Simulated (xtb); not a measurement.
xtb was given this input, which puts the ethylammonium cation in an excited quintet state (four unpaired electrons) at a geometry not relaxed for it; its ground state is a closed-shell singlet:
```
$ xtb mol.xyz --gfn 1 --chrg 1 --uhf 4 --json

# file mol.xyz
11

C      1.24236279    -0.39750113    -0.00322907
C      0.10487807     0.60216964     0.01031472
N     -1.20786753    -0.12281767    -0.00534211
H      2.18965049     0.13332978     0.00819683
H      1.21540996    -1.04156893     0.87213189
H      1.22024591    -1.01206128    -0.89968502
H      0.14835877     1.25030737    -0.86574484
H      0.14351839     1.22077270     0.90769459
H     -1.27417674    -0.73835213     0.81691315
H     -1.26963260    -0.71062506    -0.84798726
H     -2.00174661     0.52991014     0.00336156
```

Task: Estimate the total energy that GFN1-xTB (xtb) returns for this input.

Result: -10.569819 Ha

Task: What Mulliken charges in atom order does GFN1-xTB give?

Result: C1 0.15, C2 0.17, N3 -0.10, H4 0.07, H5 0.06, H6 0.06, H7 0.10, H8 0.10, H9 0.12, H10 0.12, H11 0.14
